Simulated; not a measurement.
in.yaml

```yaml
crystal:
  periodic: [false, false, false]
  atoms:
    - {symbol: Zr, position_ang: [0.000000, 0.000000, 0.000000]}
    - {symbol: H, position_ang: [1.062984, 1.066304, 1.064342]}
    - {symbol: H, position_ang: [-1.066778, -1.062111, 1.064739]}
    - {symbol: H, position_ang: [-1.062307, 1.062780, -1.068534]}
    - {symbol: H, position_ang: [1.066101, -1.066973, -1.060547]}
basis:
  gaussian: {orbitals: def2-SVP}
magnetization: {spin_polarized: false, initial_magnetization: 2}
hamiltonian: {xc: r2scan}
correlation: {method: fic_mrcisd_q, electrons: outside_noble_gas, active_space: {window: {electrons: 4, orbitals: 4}}}
scf: {omitted_lower_state_checks: [cluster_reference]}
```

```sh
$ dft run in.yaml --threads 1 --pin off --events-out ev --progress --plain --max-ram 2393MiB
```

Q: One thing in this input was set wrong on purpose, beside settings that are merely unusual. What is the gravest fault, and what does the program do?

A: Active space on a functional. How the run ends: refused.
```
Error: invalid value for `correlation.active_space`: it starts from restricted Hartree–Fock orbitals; set hamiltonian.xc: hf without magnetization.spin_polarized
```

The calculation behind this (5 atoms in its input) lasted 0.03 s of wall time on one thread of Arm Neoverse V1. The host was shared, so the time is rough. The program was a development build.
